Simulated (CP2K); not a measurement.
# C4H6O (methacrolein) at DFTB2

Aim: the vertical ionisation energy of C4H6O (methacrolein) at DFTB2, from 2 runs. 

The calculation is run with CP2K 2026.2.

3 further runs of the same task are left out: 2 that didn't finish, 1 set aside as unsound or not needed.

## (1) The molecule

The species is C4H6O (11 atoms), meant as a singlet with charge 0. As SMILES, `C=C(C)C=O`. Geometry: relaxed at GFN2-xTB. This is one conformer, not always the lowest.

Bond lengths: C1–C2 1.332 Å, C2–C3 1.495 Å, C2–C4 1.473 Å, C4–O5 1.204 Å, C1–H6 1.078 Å, C1–H7 1.078 Å, C3–H8 1.089 Å, C3–H9 1.089 Å, C3–H10 1.086 Å, C4–H11 1.109 Å. Some angles: C1–C2–C3 124.2°, C1–C2–C4 119.6°, C3–C2–C4 116.2°, C2–C4–O5 125.2°, C2–C1–H6 122.0°, C2–C1–H7 121.6°, C2–C3–H8 109.6°, C2–C3–H9 109.6°, C2–C3–H10 111.4°, C2–C4–H11 113.8°.

## (2) The energy at DFTB2

molecule.xyz reads:

```xyz
11

C      0.534590     0.358280     1.336320
C      0.130820     0.032320     0.109480
C     -1.301320    -0.103640    -0.295610
C      1.129860    -0.220590    -0.942700
O      0.878440    -0.529280    -2.079020
H     -0.163490     0.547570     2.135050
H      1.580390     0.445180     1.581540
H     -1.516110     0.581990    -1.113790
H     -1.482230    -1.111610    -0.665650
H     -1.969440     0.102860     0.535370
H      2.178500    -0.103080    -0.600980
```

gas.inp reads:

```
&GLOBAL
   PROJECT gas
   RUN_TYPE ENERGY
   PRINT_LEVEL MEDIUM
&END

&FORCE_EVAL
   METHOD QS
   &DFT
      &QS
         METHOD DFTB
         EPS_DEFAULT 1.0E-10
         &DFTB
            SELF_CONSISTENT T
            &PARAMETER
               PARAM_FILE_PATH DFTB/scc
               PARAM_FILE_NAME scc_parameter
               UFF_FORCE_FIELD uff_table
            &END
         &END
      &END
      &POISSON
         PERIODIC NONE
         POISSON_SOLVER ANALYTIC
      &END
      &SCF
         SCF_GUESS ATOMIC
         EPS_SCF 1.0E-06
         MAX_SCF 40
         &OT
            MINIMIZER CG
            PRECONDITIONER FULL_SINGLE_INVERSE
         &END
         &OUTER_SCF
            EPS_SCF 1.0E-06
            MAX_SCF 10
         &END
      &END
      &PRINT
         &MOMENTS
            PERIODIC F
            REFERENCE COM
            MAX_MOMENT 1
         &END
         &MO_CUBES
            NLUMO 3
            NHOMO -1
            WRITE_CUBE F
         &END
         &HIRSHFELD OFF
         &END
      &END
   &END
   &SUBSYS
      &CELL
         ABC 16.1 13.7 16.2
         PERIODIC NONE
      &END
      &TOPOLOGY
         COORD_FILE_NAME molecule.xyz
         COORD_FILE_FORMAT XYZ
         &CENTER_COORDINATES
         &END
      &END
   &END
&END
```

Started as:

```sh
$ OMP_NUM_THREADS=1 cp2k.psmp -i gas.inp > gas.out 2>&1
```

What it wrote:

```text
CP2K| version string:                                       CP2K version 2026.2
[...]
 GLOBAL| Method name                                                        CP2K
[...]
 GLOBAL| Run type                                                         ENERGY
[...]
                             - Atoms:                                         11
[...]
                             - Spherical basis functions:                     26
[...]
 Number of electrons:                                                         28
[...]
     1 OT CG       0.80E-01    0.0     0.21407856        -9.1814043262 -9.18E+00
[...]
     2 OT CG       0.19E+00    0.0     0.00000091       -12.4190385282 -8.79E-11
  *** SCF run converged in     2 steps ***
[...]
 TB_DIPOLE| Moment [Debye]         -0.34702759       0.50201770       1.92043096
 TB_DIPOLE| Derivative [a.u.]       0.00000000       0.00000000       0.00000000
 *** WARNING in qs_scf_post_tb.F:608 :: Printing of MO cube files not ***
 *** implemented for TB methods.                                      ***
 ENERGY| Total FORCE_EVAL ( QS ) energy [hartree]            -12.419038528169505
[...]
```

Wall time 2.8 s (1 thread of Intel Xeon Platinum 8259CL at 2.50GHz (Skylake/Cascade Lake), shared host); peak memory 0.19 GiB.

## (3) The doublet cation at the same level

molecule.xyz is that of step 2.

gas.inp reads:

```
&GLOBAL
 PROJECT_NAME gas
 RUN_TYPE ENERGY
 PRINT_LEVEL MEDIUM
&END GLOBAL
&FORCE_EVAL
 METHOD QS
 &DFT
  CHARGE 1
  MULTIPLICITY 2
  UNRESTRICTED_KOHN_SHAM T
  &QS
   METHOD DFTB
   EPS_DEFAULT 1.0E-10
   &DFTB
    SELF_CONSISTENT T
    &PARAMETER
     PARAM_FILE_PATH DFTB/scc
     PARAM_FILE_NAME scc_parameter
     UFF_FORCE_FIELD uff_table
    &END PARAMETER
   &END DFTB
  &END QS
  &POISSON
   PERIODIC NONE
   POISSON_SOLVER ANALYTIC
  &END POISSON
  &SCF
   SCF_GUESS ATOMIC
   EPS_SCF 1.0E-06
   MAX_SCF 40
   &OT ON
    MINIMIZER CG
    PRECONDITIONER FULL_SINGLE_INVERSE
   &END OT
   &OUTER_SCF
    EPS_SCF 1.0E-06
    MAX_SCF 10
   &END OUTER_SCF
  &END SCF
  &PRINT
   &MOMENTS
    PERIODIC F
    REFERENCE COM
    MAX_MOMENT 1
   &END MOMENTS
   &MO_CUBES
    NLUMO 3
    NHOMO -1
    WRITE_CUBE F
   &END MO_CUBES
   &HIRSHFELD OFF
   &END HIRSHFELD
  &END PRINT
 &END DFT
 &SUBSYS
  &CELL
   ABC [angstrom] 16.1 13.7 16.2
   PERIODIC NONE
  &END CELL
  &TOPOLOGY
   COORD_FILE_NAME molecule.xyz
   COORD_FILE_FORMAT XYZ
   &CENTER_COORDINATES
   &END CENTER_COORDINATES
  &END TOPOLOGY
 &END SUBSYS
&END FORCE_EVAL
```

Started as:

```sh
$ OMP_NUM_THREADS=1 cp2k.psmp -i gas.inp -o gas.out
```

What it wrote:

```text
CP2K| version string:                                       CP2K version 2026.2
[...]
 GLOBAL| Method name                                                        CP2K
[...]
 GLOBAL| Run type                                                         ENERGY
[...]
                             - Atoms:                                         11
[...]
                             - Spherical basis functions:                     26
[...]
 Number of electrons:                                                         14
[...]
     1 OT CG       0.80E-01    0.1     0.10879923        -9.3796571812 -9.38E+00
[...]
    28 OT CG       0.15E+00    0.0     0.00000059       -12.0554730375 -6.84E-11
  *** SCF run converged in    28 steps ***
[...]
 TB_DIPOLE| Moment [Debye]          1.22569525       0.52407556       1.82584601
 TB_DIPOLE| Derivative [a.u.]       0.00000000       0.00000000       0.00000000
 *** WARNING in qs_scf_post_tb.F:608 :: Printing of MO cube files not ***
 *** implemented for TB methods.                                      ***
 ENERGY| Total FORCE_EVAL ( QS ) energy [hartree]            -12.055473037464958
[...]
```

It took 5.4 s on 1 thread of Intel Xeon Platinum 8259CL at 2.50GHz (Skylake/Cascade Lake), shared host; peak memory 0.18 GiB.

## (4) What came out

At DFTB2:

```
                                                quantity         value
                             singlet C4H6O: total energy  -12.41904 Eh
singlet C4H6O: dipole moment (from atomic charges alone)        2.02 D
                            doublet cation: total energy  -12.05547 Eh
      vertical ionisation energy (to the doublet cation)      9.893 eV
```

In words: Removing an electron at fixed nuclei costs 9.89 eV (228 kcal/mol). The dipole (singlet C4H6O) comes from point charges on the atoms alone, without atomic dipoles, so it is partial.
